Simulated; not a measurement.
HB–C–Si, singlet along the distance B1-H4

Starting geometry (PBE0/def2-TZVP stationary point for this spin, not checked as a minimum):

```
atom   x (Å)    y (Å)    z (Å)
   B  0.0000  -0.2416   1.5456
  Si  0.0000  -0.1636  -0.9140
   C  0.0000   0.6849   0.5418
   H  0.0000  -1.0115   2.4347
```

From there H4 moves along the line of the two atoms named below, all else staying in place; atoms are numbered as listed. Energies are in eV, counted from the starting geometry at the same level.

Basis cc-pVDZ. Only valence electrons are correlated (noble-gas cores frozen). R marks a restricted (for open shells ROHF) determinant, U an unrestricted one.

Unrestricted rows (U) aren't spin-pure: their determinants' ⟨S²⟩ exceeds S(S+1) by up to 0.73, so they mix in states of higher spin. A value is left out where its run failed or describes another state than the reference as far as symmetry and spin tell, or, spin-broken singlets apart, can't be checked.

Full CI isn't at hand for all of this; RCCSDTQ serves as the reference, and is uncertain by the last step of the cluster series or more. The frozen core follows each run's orbitals, which can shift R against U totals by a few meV.

| distance B1-H4 (Å) | RCCSDTQ | error UHF | error RMP2 | error CISD | error UCCSD(T) | error BCCD(T) | error UCCSDT |
| --- | --- | --- | --- | --- | --- | --- | --- |
| 1.054 | 0.308 | -0.039 | -0.009 | -0.017 | 0.000 | 0.000 | 0.000 |
| 1.176 | 0.000 | 0.000 | 0.000 | 0.000 | 0.000 | 0.000 | 0.000 |
| 1.264 | 0.058 | 0.034 | 0.009 | 0.016 | 0.000 | 0.000 | 0.000 |
| 1.609 | 1.215 | 0.218 | 0.079 | 0.110 | 0.003 | 0.002 | 0.002 |
| 2.204 | 3.365 | 0.126 | 0.409 | 0.483 | 0.083 | 0.011 | 0.021 |
| 3.203 | – | – | – | – | – | – | – |

Errors are those of relative energies. In total energy the starting point itself misses RCCSDTQ by: UHF 8.810, RMP2 1.153, CISD 1.415, UCCSD(T) 0.061, BCCD(T) 0.057, UCCSDT 0.041 eV.

Spread of the error over the points with a reference, to 2.204 Å (largest less smallest): BCCD(T) 0.011, UCCSDT 0.021, UCCSD(T) 0.083, UHF 0.257, RMP2 0.418, CISD 0.500 eV.

Going outwards, the relative energy of UHF first misses by more than 0.043 eV (1 kcal/mol) at 1.609 Å.

Going outwards, the relative energy of RMP2 first misses by more than 0.043 eV (1 kcal/mol) at 1.609 Å.

Going outwards, the relative energy of CISD first misses by more than 0.043 eV (1 kcal/mol) at 1.609 Å.

Going outwards, the relative energy of UCCSD(T) first misses by more than 0.043 eV (1 kcal/mol) at 2.204 Å.

Time and hardware: 102 timed runs behind this (inputs of 4 atoms) took 0.49 to 51 s of wall time each (median 1.7 s), on 1 to 2 threads of AMD EPYC 7R13, plus one NVIDIA H100 GPU for 14 of the runs. For example: PBE/cc-pVDZ (6 runs), 0.51 to 2.8 s each on one thread; BCCD(T)/cc-pVDZ (6 runs), 0.74 to 2.4 s each on one thread; PBE0/cc-pVDZ (8 runs), 0.7 to 4.5 s each on one thread; CCSD(T)/cc-pVDZ (8 runs), 0.64 to 14 s each on one thread; CCSDT(Q)/cc-pVDZ (8 runs), 9.5 to 26 s each on 1 to 2 threads, plus one NVIDIA H100 GPU for 2 of the runs; CCSDTQ/cc-pVDZ (6 runs), 21 to 51 s each on one NVIDIA H100 GPU, with 2 threads. This isn't a like-for-like benchmark. The hosts and some GPUs were shared, so the times are rough. The program was a development build.
